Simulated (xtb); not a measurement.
Li, quartet (GFN-xTB shapes and energies of metal compounds can be far from the true ones) (a state made from the parent by changing its charge; the spin is typed, not shown lowest); GFN2-xTB (xtb).

Input for xtb:
```
$ xtb mol.xyz --gfn 2 --chrg 0 --uhf 3 --json

# file mol.xyz
1

Li     0.00000000     0.00000000     0.00000000
```

Output, abridged:

```
   ID    Z sym.   atoms
    1    3 Li     1

           -------------------------------------------------
          |                Calculation Setup                |
           -------------------------------------------------

           -------------------------------------------------
          |                 G F N 2 - x T B                 |
           -------------------------------------------------

          ...................................................
          :                      SETUP                      :
          :.................................................:
          :  # basis functions                   4          :
          :  # atomic orbitals                   4          :
          :  # shells                            2          :
          :  # electrons                         1          :
          :  max. iterations                   250          :
          :  Hamiltonian                  GFN2-xTB          :
          :  restarted?                      false          :
          :  GBSA solvation                  false          :
          :  PC potential                    false          :
          :  electronic temp.          300.0000000     K    :
          :  accuracy                    1.0000000          :
          :  -> integral cutoff          0.2500000E+02      :
          :  -> integral neglect         0.1000000E-07      :
          :  -> SCF convergence          0.1000000E-05 Eh   :
          :  -> wf. convergence          0.1000000E-03 e    :
          :  Broyden damping             0.4000000          :
          :  net charge                          0          :
          :  unpaired electrons                  3          :
          ...................................................

 iter      E             dE          RMSdq      gap      omega  full diag
   1     -0.1384503 -0.138450E+00  0.100E+01    0.00       0.0  T
   2     -0.1384503  0.666134E-15  0.800E+00    0.00       0.0  T
   3     -0.1384503 -0.166533E-15  0.616E+00    0.00       0.0  T
   4     -0.1384503  0.249800E-15  0.493E+00    0.00       0.0  T
   5     -0.1384503  0.360822E-15  0.379E+00    0.00       0.0  T
   6     -0.1384503  0.731389E-10  0.304E+00    0.00       0.0  T
   7     -0.1384503 -0.317211E-10  0.243E+00    0.00       0.0  T
   8     -0.1384503  0.525213E-11  0.194E+00    0.00       0.0  T
   9     -0.1384503 -0.460567E-10  0.150E+00    0.00       0.0  T
  10     -0.1384503 -0.604461E-12  0.120E+00    0.00       0.0  T
  11     -0.1384503 -0.976996E-14  0.922E-01    0.00       0.0  T
  12     -0.1384503 -0.111022E-15  0.678E-01    0.00       0.0  T
  13     -0.1384503  0.499600E-15  0.472E-01    0.00       0.0  T
  14     -0.1384503  0.277556E-16  0.307E-01    0.00       0.0  T
  15     -0.1384503  0.860423E-15  0.245E-01    0.00       0.0  T
  16     -0.1384503  0.416334E-15  0.196E-01    0.00       0.0  T
  17     -0.1384503  0.507927E-14  0.157E-01    0.00       0.0  T
  18     -0.1384503  0.601186E-13  0.126E-01    0.00       0.0  T
  19     -0.1384503  0.570016E-12  0.100E-01    0.00       0.0  T
  20     -0.1384503  0.552389E-11  0.804E-02    0.00       0.0  T
  21     -0.1384503  0.535024E-10  0.646E-02    0.00       0.0  T
  22     -0.1384503  0.518240E-09  0.543E-02    0.00       0.0  T
  23     -0.1384503  0.501838E-08  0.681E-02    0.00       0.0  T
  24     -0.1384503  0.486403E-07  0.172E-01    0.00       0.0  T
  25     -0.1384498  0.470073E-06  0.526E-01    0.00       0.0  T
  26     -0.1384452  0.458283E-05  0.164E+00    0.00       0.0  T
  27     -0.1384019  0.433457E-04  0.505E+00    0.00       0.0  T
  28     -0.1379640  0.437847E-03  0.160E+01    0.01       0.0  T
  29     -0.1352774  0.268666E-02  0.412E+01    0.00       0.0  T
  30     -0.1204471  0.148303E-01  0.982E+01    0.11       0.1  T
  31     -0.1309861 -0.105390E-01  0.729E+01    0.00       0.0  T
  32     -0.1380001 -0.701401E-02  0.154E+01    0.01       0.0  T
  33     -0.1346188  0.338125E-02  0.453E+01    0.00       0.0  T
  34     -0.1127281  0.218908E-01  0.119E+02    0.18       0.2  T
  35     -0.1309841 -0.182560E-01  0.737E+01    0.00       0.0  T
  36     -0.1384353 -0.745128E-02  0.281E+00    0.00       0.0  T
  37     -0.1382359  0.199469E-03  0.106E+01    0.01       0.0  T
  38     -0.1355030  0.273286E-02  0.396E+01    0.00       0.0  T
  39     -0.1213062  0.141968E-01  0.958E+01    0.10       0.1  T
  40     -0.1308854 -0.957912E-02  0.729E+01    0.01       0.0  T
  41     -0.1369514 -0.606603E-02  0.282E+01    0.01       0.0  T
  42     -0.1241779  0.127735E-01  0.873E+01    0.08       0.1  T
  43     -0.1290263 -0.484838E-02  0.835E+01    0.03       0.0  T
  44     -0.1210222  0.800406E-02  0.966E+01    0.11       0.1  T
  45     -0.1309697 -0.994749E-02  0.757E+01    0.00       0.0  T
  46     -0.1368668 -0.589714E-02  0.289E+01    0.01       0.0  T
  47     -0.1247987  0.120682E-01  0.855E+01    0.07       0.1  T
  48     -0.1265776 -0.177891E-02  0.903E+01    0.05       0.0  T
  49     -0.1165415  0.100360E-01  0.109E+02    0.12       0.1  T
  50     -0.1309843 -0.144427E-01  0.767E+01    0.00       0.0  T
  51     -0.1355317 -0.454749E-02  0.395E+01    0.00       0.0  T
  52     -0.1175100  0.180218E-01  0.106E+02    0.13       0.1  T
  53     -0.1309764 -0.134664E-01  0.804E+01    0.00       0.0  T
  54     -0.1317200 -0.743634E-03  0.615E+01    0.01       0.0  T
  55     -0.1136631  0.180569E-01  0.117E+02    0.15       0.2  T
  56     -0.1309341 -0.172710E-01  0.814E+01    0.00       0.0  T
  57     -0.1308837  0.503617E-04  0.655E+01    0.02       0.0  T
  58     -0.1156085  0.152752E-01  0.113E+02    0.13       0.1  T
  59     -0.1295099 -0.139014E-01  0.780E+01    0.03       0.0  T
  60     -0.1304789 -0.968998E-03  0.657E+01    0.03       0.0  T
  61     -0.1191381  0.113407E-01  0.105E+02    0.10       0.1  T
  62     -0.1296842 -0.105461E-01  0.819E+01    0.03       0.0  T
[...]
 178     -0.1226138  0.702121E-02  0.920E+01    0.09       0.1  T
 179     -0.1305595 -0.794576E-02  0.764E+01    0.01       0.0  T
 180     -0.1335281 -0.296854E-02  0.509E+01    0.04       0.0  T
 181     -0.1301381  0.338998E-02  0.714E+01    0.02       0.0  T
 182     -0.1165933  0.135448E-01  0.111E+02    0.12       0.1  T
 183     -0.1275623 -0.109689E-01  0.837E+01    0.04       0.0  T
 184     -0.1272304  0.331920E-03  0.791E+01    0.05       0.0  T
 185     -0.1240696  0.316080E-02  0.929E+01    0.07       0.1  T
 186     -0.1260976 -0.202803E-02  0.850E+01    0.05       0.1  T
 187     -0.1310427 -0.494514E-02  0.678E+01    0.00       0.0  T
 188     -0.1179430  0.130998E-01  0.105E+02    0.13       0.1  T
 189     -0.1309741 -0.130311E-01  0.803E+01    0.00       0.0  T
 190     -0.1317630 -0.788992E-03  0.612E+01    0.01       0.0  T
 191     -0.1137064  0.180567E-01  0.117E+02    0.15       0.2  T
 192     -0.1309124 -0.172061E-01  0.814E+01    0.01       0.0  T
 193     -0.1306306  0.281870E-03  0.665E+01    0.02       0.0  T
 194     -0.1162986  0.143320E-01  0.111E+02    0.12       0.1  T
 195     -0.1288639 -0.125653E-01  0.799E+01    0.03       0.0  T
 196     -0.1291992 -0.335259E-03  0.712E+01    0.04       0.0  T
 197     -0.1200199  0.917932E-02  0.103E+02    0.09       0.1  T
 198     -0.1294290 -0.940916E-02  0.820E+01    0.03       0.0  T
 199     -0.1229828  0.644624E-02  0.908E+01    0.10       0.1  T
 200     -0.1309817 -0.799895E-02  0.748E+01    0.00       0.0  T
 201     -0.1379132 -0.693143E-02  0.168E+01    0.00       0.0  T
 202     -0.1318011  0.611209E-02  0.592E+01    0.05       0.0  T
 203     -0.1272966  0.450447E-02  0.840E+01    0.05       0.0  T
 204     -0.1282212 -0.924621E-03  0.761E+01    0.04       0.0  T
 205     -0.1266559  0.156536E-02  0.826E+01    0.05       0.1  T
 206     -0.1284599 -0.180404E-02  0.790E+01    0.04       0.0  T
 207     -0.1312801 -0.282021E-02  0.643E+01    0.01       0.0  T
 208     -0.1143979  0.168822E-01  0.115E+02    0.15       0.1  T
 209     -0.1309724 -0.165744E-01  0.811E+01    0.00       0.0  T
 210     -0.1314067 -0.434333E-03  0.633E+01    0.01       0.0  T
 211     -0.1141198  0.172870E-01  0.116E+02    0.15       0.1  T
 212     -0.1309345 -0.168147E-01  0.812E+01    0.00       0.0  T
 213     -0.1309313  0.319231E-05  0.652E+01    0.02       0.0  T
 214     -0.1154985  0.154328E-01  0.113E+02    0.13       0.1  T
 215     -0.1294693 -0.139708E-01  0.782E+01    0.03       0.0  T
 216     -0.1303215 -0.852215E-03  0.663E+01    0.04       0.0  T
 217     -0.1193340  0.109875E-01  0.105E+02    0.10       0.1  T
 218     -0.1296315 -0.102975E-01  0.819E+01    0.03       0.0  T
 219     -0.1231670  0.646444E-02  0.902E+01    0.09       0.1  T
 220     -0.1307938 -0.762671E-02  0.754E+01    0.01       0.0  T
 221     -0.1359543 -0.516054E-02  0.362E+01    0.03       0.0  T
 222     -0.1311571  0.479720E-02  0.650E+01    0.01       0.0  T
 223     -0.1117700  0.193871E-01  0.123E+02    0.18       0.2  T
 224     -0.1296648 -0.178949E-01  0.777E+01    0.03       0.0  T
 225     -0.1307540 -0.108913E-02  0.644E+01    0.04       0.0  T
 226     -0.1195589  0.111951E-01  0.104E+02    0.09       0.1  T
 227     -0.1299631 -0.104043E-01  0.808E+01    0.02       0.0  T
 228     -0.1251466  0.481655E-02  0.841E+01    0.08       0.1  T
 229     -0.1303330 -0.518638E-02  0.760E+01    0.02       0.0  T
 230     -0.1332198 -0.288679E-02  0.527E+01    0.03       0.0  T
 231     -0.1225780  0.106418E-01  0.950E+01    0.08       0.1  T
 232     -0.1303508 -0.777278E-02  0.782E+01    0.02       0.0  T
 233     -0.1300028  0.347938E-03  0.668E+01    0.06       0.1  T
 234     -0.1309217 -0.918876E-03  0.712E+01    0.01       0.0  T
 235     -0.1342571 -0.333539E-02  0.470E+01    0.03       0.0  T
 236     -0.1261954  0.806171E-02  0.838E+01    0.05       0.1  T
 237     -0.1247818  0.141361E-02  0.930E+01    0.06       0.1  T
 238     -0.1203092  0.447257E-02  0.101E+02    0.09       0.1  T
 239     -0.1304212 -0.101120E-01  0.735E+01    0.02       0.0  T
 240     -0.1337759 -0.335468E-02  0.502E+01    0.01       0.0  T
 241     -0.1145907  0.191852E-01  0.114E+02    0.14       0.1  T
 242     -0.1309827 -0.163920E-01  0.811E+01    0.00       0.0  T
 243     -0.1315360 -0.553331E-03  0.628E+01    0.00       0.0  T
 244     -0.1137121  0.178239E-01  0.117E+02    0.16       0.2  T
 245     -0.1309793 -0.172672E-01  0.813E+01    0.00       0.0  T
 246     -0.1314231 -0.443798E-03  0.634E+01    0.01       0.0  T
 247     -0.1139864  0.174366E-01  0.116E+02    0.15       0.2  T
 248     -0.1309716 -0.169851E-01  0.812E+01    0.00       0.0  T
 249     -0.1313544 -0.382855E-03  0.636E+01    0.01       0.0  T
 250     -0.1142325  0.171220E-01  0.116E+02    0.15       0.1  T

   *** convergence criteria cannot be satisfied within 250 iterations ***

         #    Occupation            Energy/Eh            Energy/eV
      -------------------------------------------------------------
         1        1.0000            0.0890994               2.4245
         2        0.9369            0.1426119               3.8807 (HOMO)
         3        0.0511            0.1479506               4.0259 (LUMO)
         4        0.0120            0.1493662               4.0645
      -------------------------------------------------------------
                  HL-Gap            0.0053387 Eh            0.1453 eV
             Fermi-level            0.0943874 Eh            2.5684 eV

ERROR STOP

Error termination. Backtrace:

########################################################################
[ERROR] Program stopped due to fatal error
-3- Single point calculation terminated
-2- xtb_calculator_singlepoint: Electronic structure method terminated
-1- scf: Self consistent charge iterator did not converge
########################################################################

abnormal termination of xtb
```

Convergence was not reached.
